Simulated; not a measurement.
**AlH, singlet: stretch scan**

Starting geometry (PBE0/def2-TZVP stationary point for this spin):

```xyz
2

Al    0.0000    0.0000    0.0000
H     0.0000    0.0000    1.6649
```

From there H2 moves along the line of the two atoms named below, all else staying in place; atoms are numbered as listed. Energies are in eV, counted from the starting geometry at the same level.

Basis cc-pVQZ. Correlated methods freeze the noble-gas cores. R marks a restricted (for open shells ROHF) determinant.

Full CI is exact within this basis and frozen core; it isn't the basis-set limit.

```json
{"distance Al1-H2 (Å)": "1.332", "full CI": "0.839", "unpaired electrons (full CI)": "0.11", "error RHF": "0.003", "error BCCD(T)": "-0.001"}
{"distance Al1-H2 (Å)": "1.519", "full CI": "0.109", "unpaired electrons (full CI)": "0.10", "error RHF": "-0.004", "error BCCD(T)": "-0.001"}
{"distance Al1-H2 (Å)": "1.665", "full CI": "0.000", "unpaired electrons (full CI)": "0.10", "error RHF": "0.000", "error BCCD(T)": "0.000"}
{"distance Al1-H2 (Å)": "1.819", "full CI": "0.112", "unpaired electrons (full CI)": "0.10", "error RHF": "0.013", "error BCCD(T)": "0.001"}
{"distance Al1-H2 (Å)": "2.065", "full CI": "0.514", "unpaired electrons (full CI)": "0.11", "error RHF": "0.049", "error BCCD(T)": "0.003"}
{"distance Al1-H2 (Å)": "2.254", "full CI": "0.887", "unpaired electrons (full CI)": "0.13", "error RHF": "0.088", "error BCCD(T)": "0.006"}
{"distance Al1-H2 (Å)": "2.704", "full CI": "1.737", "unpaired electrons (full CI)": "0.23", "error RHF": "0.221", "error BCCD(T)": "0.013"}
{"distance Al1-H2 (Å)": "3.086", "full CI": "2.305", "unpaired electrons (full CI)": "0.43", "error RHF": "0.383", "error BCCD(T)": "0.019"}
{"distance Al1-H2 (Å)": "3.737", "full CI": "2.885", "unpaired electrons (full CI)": "1.13", "error RHF": "0.794", "error BCCD(T)": "0.015"}
{"distance Al1-H2 (Å)": "4.604", "full CI": "3.121", "unpaired electrons (full CI)": "1.87", "error RHF": "1.478", "error BCCD(T)": "-0.060*"}
{"distance Al1-H2 (Å)": "5.585", "full CI": "3.161", "unpaired electrons (full CI)": "2.04", "error RHF": "2.115", "error BCCD(T)": "-0.145*"}
```

An asterisk marks runs whose energy the program itself flagged as in doubt.

Unpaired electrons are Σ n²(2−n)² over natural occupations. Errors are those of relative energies. In total energy the starting point itself misses full CI by: RHF 2.360, BCCD(T) 0.012 eV.

Spread of the error over the points with a reference, to 5.585 Å (largest less smallest): BCCD(T) 0.164, RHF 2.119 eV.

Going outwards, the relative energy of BCCD(T) first misses by more than 0.043 eV (1 kcal/mol) at 4.604 Å.

RHF keeps both spins in the same orbitals, so it can't give open-shell fragments and ends 2.115 eV too high at 5.585 Å.

Time and hardware: 192 timed runs behind this (inputs of 2 atoms) took 0.54 s to 3.4 min of wall time each (median 4 s), on one thread of Arm Neoverse V2. For example: PBE0/cc-pVQZ (20 runs), 0.54 to 8.5 s each; BCCD(T)/cc-pVQZ (11 runs), 1.3 to 3.9 s each; PBE/cc-pVQZ (11 runs), 1 to 9 s each. Launch command: `dft run in.yaml --threads 1 --pin off --events-out ev --progress --plain --max-ram 2393MiB`. This isn't a like-for-like benchmark. The hosts were shared, and the program was a development build.
